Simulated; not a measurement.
Compare A (`CC1=NC1C`) with its isomer B (`CC#CNC`).

Program: an electronic-structure code. Geometries: PBE0-D4/def2-TZVP. ΔE: electronic, gas phase. CCSD(T)/CBS adds triple-zeta CCSD(T) − MP2 to the extrapolated MP2 energy (def2 sets, frozen cores). DFT in def2-TZVPP. B3LYP here is the variant with VWN-RPA as its local correlation; programs differ in this.

**Question.** Which isomer does CCSD(T)/CBS put lower? Give the gap. (Best estimate.)

**Answer.** The program gave: A, by 8.5 kcal/mol.

**Question.** Give E(B) − E(A) in kcal/mol with B3LYP, ωB97M-V, PBE0-D4, CCSD(T)/def2-TZVPP, CCSD/def2-TZVPP, MP2/def2-TZVPP, r2SCAN-D4. (Estimate.)

**Answer.** Computed: B3LYP 5.2, ωB97M-V 8.9, PBE0-D4 9.8, CCSD(T)/def2-TZVPP 9.6, CCSD/def2-TZVPP 8.6, MP2/def2-TZVPP 9.5, r2SCAN-D4 9.8. None reverses the order clearly.

Largest T1 diagnostic: 0.011.

The D4 term adds +0.7 kcal/mol with B3LYP and +0.4 kcal/mol with PBE0; it sums over pairs of atoms, weighted by their polarisabilities, and B3LYP, whose exchange is more repulsive, gets the larger term. In def2-TZVPP, CCSD(T) changes the Hartree–Fock value by +6.0 kcal/mol (the triples alone add +1.0 kcal/mol) and MP2 changes it by +5.8 kcal/mol.

Wall times of runs on species here (12 atoms): PBE0-D4/def2-TZVPP single point (2 runs), 1.9 to 2 s each; r2SCAN-D4/def2-TZVPP single point (2 runs), 3.4 to 3.6 s each; PBE0-D4/def2-TZVP relaxation (2 runs), 20 to 42 s each; CCSD(T)/def2-TZVPP single point (2 runs), 2 min each. They ran on 4 threads of Arm Neoverse V2. The hosts were shared, and the program was a development build.
